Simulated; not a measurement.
Ligand exchange: BH2(CH3) + C3H8S2 → BH2(SH) + C4H10S

Species: BH2(CH3), singlet; C3H8S2 (1,3-propanedithiol) `SCCCS`, singlet; BH2(SH), singlet; C4H10S `CCCCS`, singlet. The partners trade CH3 for SH: B–CH3 and C–SH bonds give way to B–SH and C–CH3.

Shapes, held fixed at every level: PBE0-D4/def2-TZVP. Flexible molecules stand in one conformer, not always the lowest. Programs: an electronic-structure code. The zero-point and thermal change to 298 K, harmonic and unscaled (PBE0-D4/def2-TZVP), is +6.5 kJ/mol.

(1) Estimate ΔH(298 K) of this reaction.

## Answers

(1) The highest level, CCSD(T)/CBS estimate, gives ΔH(298 K) = -97.5 kJ/mol; the levels span -113.5 to -94.7. The column of differences is taken from that level and isn't an error. No measured value is set beside it here. The CBS estimate extrapolates MP2 from def2-TZVPP and def2-QZVPP and adds CCSD(T) − MP2 in the triple-zeta set, cores frozen.

```csv
level,kind,ΔH(298 K) (kJ/mol),less CCSD(T)/CBS estimate
PBE-D4/def2-TZVPP,GGA,-99.2,-1.7
PBE0-D4/def2-TZVPP,global hybrid,-98.1,-0.6
wB97M-V/def2-TZVPP,range-separated hybrid,-94.7,+2.8
MP2/def2-SVP,perturbation theory,-113.5,-16.0
MP2/def2-TZVPP,perturbation theory,-99.7,-2.2
CCSD(T)/def2-TZVPP,coupled cluster or CI,-100.7,-3.2
CCSD/def2-TZVPP,coupled cluster or CI,-99.4,-1.9
CCSD(T)/CBS estimate,coupled cluster or CI,-97.5,0.0
```

Run times: 24 of the runs behind this (inputs of 5 to 15 atoms) took 0.3 s to 18 min of wall time each (median 3.8 s), on 2 to 4 threads of various AMD EPYC, Arm Neoverse and Intel Xeon processors (where recorded). Some hosts were shared, and the program was a development build.
